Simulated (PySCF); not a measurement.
# Run times of cluster calculations

Single jobs in PySCF with density fitting, those on clusters of several parts including the runs of the parts alone, on shared hosts, each launched as `OMP_NUM_THREADS=1 python cluster_run.py task.json out`; times are rough.

```csv
system (of a reaction: its main species),parts or species,job,basis functions,threads × CPU,wall time,peak memory (GiB)
acetylene and hydrogen selenide,2,"core levels, SCAN, 2 core holes",106,1 × AMD EPYC 9R45 96-Core,6.5 s,0.45
aluminium trifluoride and bromide,2,"CCSD(T) and MP2 interaction energies, CCSD(T) in aug-cc-pVDZ, MP2 up to aug-cc-pVQZ",417,1 × AMD EPYC 9R45 96-Core,3.9 min,2.3
SiGeH7N2OF,1,"core levels, SCAN, 5 core holes",178,1 × AMD EPYC 9R45 96-Core,20 s,0.67
boron trichloride and ethylene,2,"core levels, SCAN, 3 core holes",158,1 × AMD EPYC 9R45 96-Core,13 s,0.51
dinitrogen and 2 × ammonia,3,"interaction energy with counterpoise and decomposition, wB97M-D3(BJ)/def2-TZVPD",202,1 × AMD EPYC 9R45 96-Core,24 s,0.61
```

```json
{"system (of a reaction: its main species)": "CH2NP and ammonia", "parts or species": "2", "job": "vibrations by differences of gradients, PBE0-D3(BJ)/def2-SVPD", "basis functions": "124", "threads × CPU": "1 × AMD EPYC 9R45 96-Core"}
{"system (of a reaction: its main species)": "bromotrifluoromethane and acetylene", "parts or species": "2", "job": "interaction energy with counterpoise and decomposition, wB97M-D3(BJ)/def2-SVPD", "basis functions": "186", "threads × CPU": "1 × AMD EPYC 9R45 96-Core"}
{"system (of a reaction: its main species)": "borane and hydrogen cyanide", "parts or species": "2", "job": "interaction energy with counterpoise and decomposition, PBE0-D3(BJ)/def2-TZVPD", "basis functions": "147", "threads × CPU": "1 × AMD EPYC 9R45 96-Core"}
```

Estimate wall time and peak memory of the jobs in the second table.

CH2NP and ammonia, vibrations by differences of gradients: 2.4 min, 0.62 GiB; bromotrifluoromethane and acetylene, interaction energy with counterpoise and decomposition: 31 s, 0.67 GiB; borane and hydrogen cyanide, interaction energy with counterpoise and decomposition: 4.6 s, 0.59 GiB.
